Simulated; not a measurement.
## Molecular dynamics of ClH4NSi

Input file:

```yaml
crystal:
  periodic: [false, false, false]
  atoms:
    - { symbol: Si, position_ang: [0.001761, -0.015557, 0.057676] }
    - { symbol: "N", position_ang: [0.071638, -0.141971, 1.771009] }
    - { symbol: H, position_ang: [-0.776418, -0.311372, 2.304899] }
    - { symbol: H, position_ang: [0.712794, 0.444456, 2.298073] }
    - { symbol: H, position_ang: [1.392915, 0.005665, -0.458193] }
    - { symbol: Cl, position_ang: [-0.926184, 1.721718, -0.67116] }
    - { symbol: H, position_ang: [-0.790605, -1.15624, -0.464005] }
basis:
  gaussian: { orbitals: def2-SVP }
hamiltonian:
  xc: b3lyp
md:
  timestep: 1.0
  n_steps: 250
  ensemble: nvt_langevin
  temperature: 700.0
  initial_velocities: maxwell_boltzmann
  seed: 568990
  friction: 0.005
```

Launched with:

```bash
$ dft run input.yaml --threads 1 --pin off --max-ram 2048MiB --backend cpu --events-out ev --progress --plain --runs-dir out
```

It starts from a relaxed structure.

Output, in part (one step line in 5, the closing report, with atoms numbered from 0):

```
md step     0: t =     0.00 fs  T =   600.0 K  F+E_penalty+E_count = -21950.83940777 eV  E_kin = 0.542892 eV  (25 SCF iters)
md step     5: t =     5.00 fs  T =   430.5 K  F+E_penalty+E_count = -21950.69182991 eV  E_kin = 0.389565 eV  (24 SCF iters)
md step    10: t =    10.00 fs  T =   262.8 K  F+E_penalty+E_count = -21950.50488487 eV  E_kin = 0.237832 eV  (25 SCF iters)
md step    15: t =    15.00 fs  T =   171.3 K  F+E_penalty+E_count = -21950.49764176 eV  E_kin = 0.155019 eV  (24 SCF iters)
md step    20: t =    20.00 fs  T =   193.7 K  F+E_penalty+E_count = -21950.54081899 eV  E_kin = 0.175296 eV  (25 SCF iters)
md step    25: t =    25.00 fs  T =   131.9 K  F+E_penalty+E_count = -21950.50415254 eV  E_kin = 0.119317 eV  (24 SCF iters)
md step    30: t =    30.00 fs  T =   241.3 K  F+E_penalty+E_count = -21950.55583974 eV  E_kin = 0.218333 eV  (25 SCF iters)
md step    35: t =    35.00 fs  T =   432.9 K  F+E_penalty+E_count = -21950.69735254 eV  E_kin = 0.391692 eV  (25 SCF iters)
md step    40: t =    40.00 fs  T =   541.2 K  F+E_penalty+E_count = -21950.71604126 eV  E_kin = 0.489660 eV  (25 SCF iters)
md step    45: t =    45.00 fs  T =   497.8 K  F+E_penalty+E_count = -21950.62330507 eV  E_kin = 0.450432 eV  (24 SCF iters)
md step    50: t =    50.00 fs  T =   358.8 K  F+E_penalty+E_count = -21950.49130495 eV  E_kin = 0.324605 eV  (24 SCF iters)
md step    55: t =    55.00 fs  T =   351.0 K  F+E_penalty+E_count = -21950.36538661 eV  E_kin = 0.317549 eV  (25 SCF iters)
md step    60: t =    60.00 fs  T =   402.0 K  F+E_penalty+E_count = -21950.36423451 eV  E_kin = 0.363719 eV  (25 SCF iters)
md step    65: t =    65.00 fs  T =   674.7 K  F+E_penalty+E_count = -21950.58708199 eV  E_kin = 0.610482 eV  (24 SCF iters)
md step    70: t =    70.00 fs  T =   636.7 K  F+E_penalty+E_count = -21950.65344429 eV  E_kin = 0.576094 eV  (24 SCF iters)
md step    75: t =    75.00 fs  T =   537.0 K  F+E_penalty+E_count = -21950.54217483 eV  E_kin = 0.485900 eV  (25 SCF iters)
md step    80: t =    80.00 fs  T =   393.1 K  F+E_penalty+E_count = -21950.39819256 eV  E_kin = 0.355673 eV  (25 SCF iters)
md step    85: t =    85.00 fs  T =   363.5 K  F+E_penalty+E_count = -21950.41740887 eV  E_kin = 0.328937 eV  (26 SCF iters)
md step    90: t =    90.00 fs  T =   396.9 K  F+E_penalty+E_count = -21950.37517698 eV  E_kin = 0.359159 eV  (25 SCF iters)
md step    95: t =    95.00 fs  T =   379.7 K  F+E_penalty+E_count = -21950.34809509 eV  E_kin = 0.343598 eV  (25 SCF iters)
md step   100: t =   100.00 fs  T =   443.7 K  F+E_penalty+E_count = -21950.42954740 eV  E_kin = 0.401470 eV  (25 SCF iters)
md step   105: t =   105.00 fs  T =   589.1 K  F+E_penalty+E_count = -21950.65050962 eV  E_kin = 0.533013 eV  (25 SCF iters)
md step   110: t =   110.00 fs  T =   503.5 K  F+E_penalty+E_count = -21950.66689138 eV  E_kin = 0.455556 eV  (24 SCF iters)
md step   115: t =   115.00 fs  T =   354.5 K  F+E_penalty+E_count = -21950.54021198 eV  E_kin = 0.320783 eV  (24 SCF iters)
md step   120: t =   120.00 fs  T =   283.2 K  F+E_penalty+E_count = -21950.50860999 eV  E_kin = 0.256227 eV  (24 SCF iters)
md step   125: t =   125.00 fs  T =   267.8 K  F+E_penalty+E_count = -21950.57498544 eV  E_kin = 0.242334 eV  (24 SCF iters)
md step   130: t =   130.00 fs  T =   284.8 K  F+E_penalty+E_count = -21950.63687494 eV  E_kin = 0.257708 eV  (24 SCF iters)
md step   135: t =   135.00 fs  T =   353.5 K  F+E_penalty+E_count = -21950.70797262 eV  E_kin = 0.319820 eV  (23 SCF iters)
md step   140: t =   140.00 fs  T =   505.7 K  F+E_penalty+E_count = -21950.75658508 eV  E_kin = 0.457601 eV  (25 SCF iters)
md step   145: t =   145.00 fs  T =   325.3 K  F+E_penalty+E_count = -21950.62008504 eV  E_kin = 0.294317 eV  (25 SCF iters)
md step   150: t =   150.00 fs  T =   239.6 K  F+E_penalty+E_count = -21950.52120721 eV  E_kin = 0.216750 eV  (25 SCF iters)
md step   155: t =   155.00 fs  T =   288.5 K  F+E_penalty+E_count = -21950.51062372 eV  E_kin = 0.261071 eV  (25 SCF iters)
md step   160: t =   160.00 fs  T =   375.7 K  F+E_penalty+E_count = -21950.55292917 eV  E_kin = 0.339944 eV  (25 SCF iters)
md step   165: t =   165.00 fs  T =   226.0 K  F+E_penalty+E_count = -21950.45804847 eV  E_kin = 0.204502 eV  (25 SCF iters)
md step   170: t =   170.00 fs  T =   306.2 K  F+E_penalty+E_count = -21950.48540317 eV  E_kin = 0.277013 eV  (26 SCF iters)
md step   175: t =   175.00 fs  T =   524.4 K  F+E_penalty+E_count = -21950.65814264 eV  E_kin = 0.474502 eV  (25 SCF iters)
md step   180: t =   180.00 fs  T =   487.2 K  F+E_penalty+E_count = -21950.57216601 eV  E_kin = 0.440852 eV  (24 SCF iters)
md step   185: t =   185.00 fs  T =   480.0 K  F+E_penalty+E_count = -21950.49037350 eV  E_kin = 0.434314 eV  (25 SCF iters)
md step   190: t =   190.00 fs  T =   529.1 K  F+E_penalty+E_count = -21950.55334265 eV  E_kin = 0.478713 eV  (25 SCF iters)
md step   195: t =   195.00 fs  T =   609.6 K  F+E_penalty+E_count = -21950.56491622 eV  E_kin = 0.551601 eV  (24 SCF iters)
md step   200: t =   200.00 fs  T =   555.1 K  F+E_penalty+E_count = -21950.47939293 eV  E_kin = 0.502252 eV  (25 SCF iters)
md step   205: t =   205.00 fs  T =   608.0 K  F+E_penalty+E_count = -21950.51333809 eV  E_kin = 0.550160 eV  (25 SCF iters)
md step   210: t =   210.00 fs  T =   775.6 K  F+E_penalty+E_count = -21950.66039350 eV  E_kin = 0.701742 eV  (25 SCF iters)
md step   215: t =   215.00 fs  T =   550.5 K  F+E_penalty+E_count = -21950.52226459 eV  E_kin = 0.498086 eV  (25 SCF iters)
md step   220: t =   220.00 fs  T =   322.3 K  F+E_penalty+E_count = -21950.40897283 eV  E_kin = 0.291651 eV  (25 SCF iters)
md step   225: t =   225.00 fs  T =   381.7 K  F+E_penalty+E_count = -21950.50909508 eV  E_kin = 0.345347 eV  (25 SCF iters)
md step   230: t =   230.00 fs  T =   378.7 K  F+E_penalty+E_count = -21950.54420114 eV  E_kin = 0.342655 eV  (25 SCF iters)
md step   235: t =   235.00 fs  T =   379.8 K  F+E_penalty+E_count = -21950.51128531 eV  E_kin = 0.343687 eV  (26 SCF iters)
md step   240: t =   240.00 fs  T =   440.9 K  F+E_penalty+E_count = -21950.51541483 eV  E_kin = 0.398892 eV  (24 SCF iters)
md step   245: t =   245.00 fs  T =   703.5 K  F+E_penalty+E_count = -21950.64762203 eV  E_kin = 0.636550 eV  (25 SCF iters)
md step   250: t =   250.00 fs  T =   372.4 K  F+E_penalty+E_count = -21950.40525210 eV  E_kin = 0.336997 eV  (25 SCF iters)
Total energy: -21950.40548164 eV, -806.6625229310 hartree
Atom 0 at    -0.309744     0.226685     0.584840 Å, force    -0.906882    -1.418263    -0.457657 eV/Å
Atom 1 at     0.526488     0.934503     1.881669 Å, force     0.859025     0.962995     1.953486 eV/Å
Atom 2 at     0.094165     1.461095     2.678540 Å, force    -0.158611    -0.598252    -1.346564 eV/Å
Atom 3 at     1.456474     0.725080     2.254224 Å, force    -0.077921    -0.248524    -0.803205 eV/Å
Atom 4 at     0.389511    -0.687788    -0.420268 Å, force     0.486206     0.872462     0.562406 eV/Å
Atom 5 at    -1.446532     1.598257    -0.469100 Å, force     0.052884     0.440595    -0.207392 eV/Å
Atom 6 at    -1.343267    -0.731201     1.041441 Å, force    -0.254701    -0.011013     0.298926 eV/Å
Dipole moment:     0.396244    -0.044720     0.467948 e Å
```

The run went to its last step. The mean temperature of the second half is 39 % below the set value. A run of 0.25 ps of so small a system gives no equilibrium averages.

The same pairs are bonded in the first frame and the last. Pairs count as bonded within 1.25 times the sum of covalent radii (0.12 Å more for H–H).

Last frame:

```xyz
7
Properties=species:S:1:pos:R:3
Si -0.310 0.227 0.585
N 0.526 0.934 1.882
H 0.094 1.461 2.679
H 1.456 0.725 2.254
H 0.390 -0.688 -0.420
Cl -1.446 1.598 -0.469
H -1.343 -0.731 1.041
```

Time of the run: 8.5 min on 1 thread of Arm Neoverse V1, on a shared host, peak memory 0.12 GiB.
